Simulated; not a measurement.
C4H5F can be A, `CC#CCF`, or B, `C=C1CC1F`.

Program: an electronic-structure code. Geometries: PBE0-D4/def2-TZVP. ΔE: electronic, gas phase. CCSD(T)/CBS is the MP2 limit (def2-TZVPP, def2-QZVPP) plus CCSD(T) − MP2 in def2-TZVPP, frozen cores. DFT in def2-TZVPP. B3LYP here is the variant with VWN-RPA as its local correlation; programs differ in this.

Q: Which is lower in electronic energy at CCSD(T)/CBS, and by how much? (Estimate.)

A: The calculation gave: A, by 39.6 kJ/mol.

Q: Give E(B) − E(A) in kJ/mol with BLYP-D4, MP2/def2-TZVPP, LDA (SPW92), PBE-D4, B3LYP, B2PLYP, B3LYP-D4. (Best estimate.)

A: The calculation gave: BLYP-D4 39.8, MP2/def2-TZVPP 46.0, LDA (SPW92) 4.1, PBE-D4 19.0, B3LYP 40.4, B2PLYP 45.2, B3LYP-D4 37.0. None reverses the order clearly.

Q: Does the order hold for the free energy at 298.15 K (harmonic terms from PBE0-D4)? (Best estimate.)

A: Computed: Yes: G(B) − G(A) = +47.8 kJ/mol. Modes under 60 cm⁻¹, often nearly free rotors, make the harmonic entropy too high.

Largest T1 diagnostic: 0.011.

The D4 term adds −3.4 kJ/mol with B3LYP and −1.7 kJ/mol with PBE0; it sums over pairs of atoms, weighted by their polarisabilities, and B3LYP, whose exchange is more repulsive, gets the larger term. Leaving LDA and LC-ωPBE aside and taking each functional with its dispersion term where it has one, the values spread over 27.3 kJ/mol, from PBE0-D4 to B2PLYP. LDA lies −17.0 kJ/mol from PBE without D4.

Wall-clock times of runs on species here (10 atoms): BLYP-D4/def2-TZVPP single point (2 runs), 1.6 to 3.5 s each; LC-wPBE/def2-TZVPP single point, 4.2 s; PBE0-D4/def2-TZVP relaxation (2 runs), 24 to 51 s each; PBE0-D4/def2-TZVP vibrational analysis (2 runs), 4.5 to 4.7 min each. They ran on 2 threads of Intel Xeon Platinum 8259CL (where recorded). Some hosts were shared, and the program was a development build.
